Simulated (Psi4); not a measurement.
**CH5Al (SMILES [CH3][AlH2]) at M06-2X/def2-TZVP**

What is the vertical singlet–triplet gap of CH5Al at M06-2X/def2-TZVP? 

The calculation is run with Psi4 1.11.

### 1 The structure to begin with

The species is CH5Al (7 atoms), meant as a singlet with charge 0. SMILES: `[CH3][AlH2]`. The shape is that of a PBE0-D4/def2-TZVP optimisation.

Bond lengths: C1–Al2 1.950 Å, C1–H3 1.093 Å, C1–H4 1.097 Å, C1–H5 1.093 Å, Al2–H6 1.590 Å, Al2–H7 1.590 Å. Angles: C1–Al2–H6 120.6°, C1–Al2–H7 120.6°, Al2–C1–H3 112.6°, Al2–C1–H4 109.5°, Al2–C1–H5 112.5°, H6–Al2–H7 118.8°, H3–C1–H4 106.7°, H3–C1–H5 108.6°, H4–C1–H5 106.6°.

### 2 Energy and forces at M06-2X/def2-TZVP

The input, job.json:

```json
{
 "schema_name": "qcschema_input",
 "schema_version": 1,
 "molecule": {
  "schema_name": "qcschema_molecule",
  "schema_version": 2,
  "symbols": ["C", "Al", "H", "H", "H", "H", "H"],
  "geometry": [-0.84754217, -1.31449349, -0.67179764, 1.06372684, 1.47077384, 0.80256669, -2.00896784, -2.30470998, 0.71960771, -2.14370532, -0.57901208, -2.11309175, 0.36547303, -2.69380459, -1.61684967, 0.03023562, 2.92775268, 3.21895948, 3.65624211, 2.36518122, -0.42594427],
  "molecular_charge": 0,
  "molecular_multiplicity": 1,
  "fix_symmetry": "c1"
 },
 "driver": "gradient",
 "model": {
  "method": "m06-2x",
  "basis": "def2-TZVP"
 },
 "keywords": {
  "puream": true,
  "e_convergence": 1e-09,
  "d_convergence": 1e-08,
  "scf_type": "pk",
  "dft_radial_points": 99,
  "dft_spherical_points": 590,
  "scf_properties": ["MAYER_INDICES", "QUADRUPOLE", "WIBERG_LOWDIN_INDICES"]
 }
}
```

Command:

```bash
$ psi4 --qcschema job.json -n 1 --memory 1600MB
```

stdout:

```text
[...]
  Running in c1 symmetry.
[...]
  Nuclear repulsion =   50.618451735648492
[...]
  Multiplicity = 1
[...]
  Nalpha       = 12
  Nbeta        = 12
[...]
    Number of basis functions: 98
[...]
   @RKS iter   1:  -283.28044923284045   -4.57018e-01   6.94893e-03 DIIS/ADIIS
[...]
   @RKS iter  10:  -283.49556115120913   -2.61480e-12   1.55409e-09 DIIS
[...]
    Orbital Energies [Eh]
    ---------------------
    Doubly Occupied:
       1A    -56.831605     2A    -10.505635     3A     -4.365616
       4A     -2.872009     5A     -2.866295     6A     -2.865897
       7A     -0.767688     8A     -0.464337     9A     -0.459543
      10A     -0.456209    11A     -0.345538    12A     -0.339135
[...]
  @RKS Final Energy:  -283.49556115120913
   => Energetics <=
    Nuclear Repulsion Energy =             50.6184517356484918
    One-Electron Energy =                -491.8870546715266983
    Two-Electron Energy =                 170.1168897796599140
    DFT Exchange-Correlation Energy =     -12.3438479949908508
    Empirical Dispersion Energy =           0.0000000000000000
    VV10 Nonlocal Energy =                  0.0000000000000000
    Total Energy =                       -283.4955611512091309
[...]
 Multipole Moments:
 ------------------------------------------------------------------------------------
     Multipole            Electronic (a.u.)      Nuclear  (a.u.)        Total (a.u.)
 ------------------------------------------------------------------------------------
 L = 1.  Multiply by 2.5417464519 to convert [e a0] to [Debye]
 Dipole X            :          1.2670619           -1.4049734           -0.1379116
 Dipole Y            :          1.7234415           -1.9307177           -0.2072762
 Dipole Z            :          1.0008814           -1.1061640           -0.1052826
 Magnitude           :                                                    0.2703099
 L = 2.  Multiply by 1.3450342976 to convert [e a0^2] to [Debye ang]
 Quadrupole XX       :        -55.4306250           38.1237408          -17.3068842
 Quadrupole XY       :        -38.3904200           36.8164918           -1.5739282
[...]
  -Total Gradient:
     Atom            X                  Y                   Z
    ------   -----------------  -----------------  -----------------
       1        0.000384597649     0.000571901388     0.000369494763
       2       -0.001009259811    -0.001631304087    -0.000744504189
       3       -0.000805036599    -0.000691111351     0.000730683007
       4       -0.000840462736     0.000229595362    -0.000886692287
       5        0.000649349152    -0.000966457997    -0.000682141907
       6       -0.001033194068     0.001514571326     0.002454323321
       7        0.002646180494     0.000948675688    -0.001239239303
[...]
```

The result, in JSON:

```text
{
 "driver": "gradient",
 "model": {
  "method": "m06-2x",
  "basis": "def2-TZVP"
 },
 "success": true,
 "return_result": [0.0003845976486109501, 0.000571901387797398, 0.0003694947626857008, -0.001009259810712669, -0.0016313040867161075, -0.000744504189250937, -0.0008050365985015628, -0.0006911113514508002, 0.0007306830068193743, -0.0008404627357448402, 0.00022959536195107932, -0.0008866922868576016, 0.0006493491524903611, -0.0009664579971229298, -0.0006821419065634327, -0.0010331940678774895, 0.0015145713263765397, 0.0024543233208436863, 0.0026461804944084566, 0.0009486756881385144, -0.0012392393034567628],
 "properties": {
  "calcinfo_nbasis": 98,
  "calcinfo_nmo": 98,
  "calcinfo_nalpha": 12,
  "calcinfo_nbeta": 12,
  "calcinfo_natom": 7,
  "nuclear_repulsion_energy": 50.61845173564849,
  "return_energy": -283.49556115120913,
  "return_gradient": [0.0003845976486109501, 0.000571901387797398, 0.0003694947626857008, -0.001009259810712669, -0.0016313040867161075, -0.000744504189250937, -0.0008050365985015628, -0.0006911113514508002, 0.0007306830068193743, -0.0008404627357448402, 0.00022959536195107932, -0.0008866922868576016, 0.0006493491524903611, -0.0009664579971229298, -0.0006821419065634327, -0.0010331940678774895, 0.0015145713263765397, 0.0024543233208436863, 0.0026461804944084566, 0.0009486756881385144, -0.0012392393034567628],
  "scf_one_electron_energy": -491.8870546715267,
  "scf_two_electron_energy": 170.1168897796599,
  "scf_xc_energy": -12.34384799499085,
  "scf_dipole_moment": [-0.13791156266105098, -0.20727621313440991, -0.10528259608015955],
  "scf_total_energy": -283.49556115120913,
  "scf_total_gradient": [0.0003845976486109501, 0.000571901387797398, 0.0003694947626857008, -0.001009259810712669, -0.0016313040867161075, -0.000744504189250937, -0.0008050365985015628, -0.0006911113514508002, 0.0007306830068193743, -0.0008404627357448402, 0.00022959536195107932, -0.0008866922868576016, 0.0006493491524903611, -0.0009664579971229298, -0.0006821419065634327, -0.0010331940678774895, 0.0015145713263765397, 0.0024543233208436863, 0.0026461804944084566, 0.0009486756881385144, -0.0012392393034567628],
  "scf_iterations": 10
 }
}
```

Run time: 42 s. Hardware: 1 thread of Intel Xeon Platinum 8488C (Sapphire Rapids), shared host; peak memory 0.79 GiB.

### 3 The triplet: the energy at UM06-2X/def2-TZVP

The input, ch5al.dat:

```
memory 1600 MB

molecule molecule1 {
  0 3
  C
  Al 1 r2
  H 1 r3 2 a3
  H 1 r4 3 a4 2 d4
  H 1 r5 3 a5 4 d5
  H 2 r6 1 a6 3 d6
  H 2 r7 6 a7 1 d7

  r2 = 1.950391
  r3 = 1.092908
  a3 = 112.60892
  r4 = 1.097108
  a4 = 106.67039
  d4 = -120.17335
  r5 = 1.09311
  a5 = 108.56039
  d5 = -114.54577
  r6 = 1.590162
  a6 = 120.64561
  d6 = -28.39761
  r7 = 1.590205
  a7 = 118.76014
  d7 = 178.69537
  symmetry c1
}

set {
  reference            uks
  puream               true
  e_convergence        1e-09
  d_convergence        1e-08
  scf_type             pk
  dft_radial_points    99
  dft_spherical_points 590
  maxiter              200
}

e, wfn = energy("m06-2x/def2-TZVP", return_wfn=True)
oeprop(wfn, "QUADRUPOLE", "MAYER_INDICES", "WIBERG_LOWDIN_INDICES", title="M06-2X")
```

Command:

```bash
$ psi4 ch5al.dat ch5al.out -n 1
```

ch5al.out:

```text
[...]
  Running in c1 symmetry.
[...]
  Nuclear repulsion =   50.618444317924720
[...]
  Multiplicity = 3
[...]
  Nalpha       = 13
  Nbeta        = 11
[...]
    Number of basis functions: 98
[...]
   @UKS iter   1:  -283.05945080413829   -2.36019e-01   7.20548e-03 ADIIS/DIIS
[...]
   @UKS iter  26:  -283.30466821681892   -5.79803e-12   9.94293e-09 DIIS
[...]
   @S^2 Observed:                2.017123948E+00
[...]
    Orbital Energies [Eh]
    ---------------------
    Alpha Occupied:
       1A    -56.842419     2A    -10.502894     3A     -4.375726
       4A     -2.883592     5A     -2.882801     6A     -2.876544
       7A     -0.761244     8A     -0.543109     9A     -0.469882
      10A     -0.449061    11A     -0.442698    12A     -0.352801
      13A     -0.158140
    Alpha Virtual:
      14A      0.026510    15A      0.046356    16A      0.093092
      17A      0.118817    18A      0.126935    19A      0.148322
      20A      0.158308    21A      0.158524    22A      0.204835
      23A      0.216450    24A      0.226373    25A      0.239596
[...]
  @UKS Final Energy:  -283.30466821681892
   => Energetics <=
    Nuclear Repulsion Energy =             50.6184443179247197
    One-Electron Energy =                -491.4846607601942878
    Two-Electron Energy =                 169.8666199724391390
    DFT Exchange-Correlation Energy =     -12.3050717469885331
    Empirical Dispersion Energy =           0.0000000000000000
    VV10 Nonlocal Energy =                  0.0000000000000000
    Total Energy =                       -283.3046682168189250
[...]
 Multipole Moments:
 ------------------------------------------------------------------------------------
     Multipole            Electronic (a.u.)      Nuclear  (a.u.)        Total (a.u.)
 ------------------------------------------------------------------------------------
 L = 1.  Multiply by 2.5417464519 to convert [e a0] to [Debye]
 Dipole X            :         -0.0402847            0.0768926            0.0366079
 Dipole Y            :         -0.0093549           -0.0439323           -0.0532872
 Dipole Z            :          2.8625166           -2.6300915            0.2324251
 Magnitude           :                                                    0.2412490
 L = 2.  Multiply by 1.3450342976 to convert [e a0^2] to [Debye ang]
 Quadrupole XX       :        -26.9755142            8.4002955          -18.5752187
 Quadrupole XY       :         -3.5992519            5.5726226            1.9733706
[...]
```

Run time: 1.9 min. Hardware: 1 thread of Intel Xeon Platinum 8488C (Sapphire Rapids), shared host; peak memory 0.82 GiB.

### 4 Outcome

At M06-2X/def2-TZVP:

```
                                        quantity          value
                           singlet: total energy  -283.49556 Eh
                          singlet: dipole moment         0.69 D
                            singlet: HOMO energy       -9.23 eV
                            singlet: LUMO energy       -0.77 eV
                          singlet: HOMO–LUMO gap        8.45 eV
               singlet: largest force on an atom     0.158 eV/Å
                           triplet: total energy  -283.30467 Eh
                          triplet: dipole moment         0.61 D
     triplet: HOMO energy (highest over α and β)       -4.30 eV
                                   triplet: ⟨S²⟩          2.017
vertical energy of the triplet above the singlet       5.194 eV
```

What this shows: At this shape the triplet lies 5.19 eV (120 kcal/mol) above the singlet.
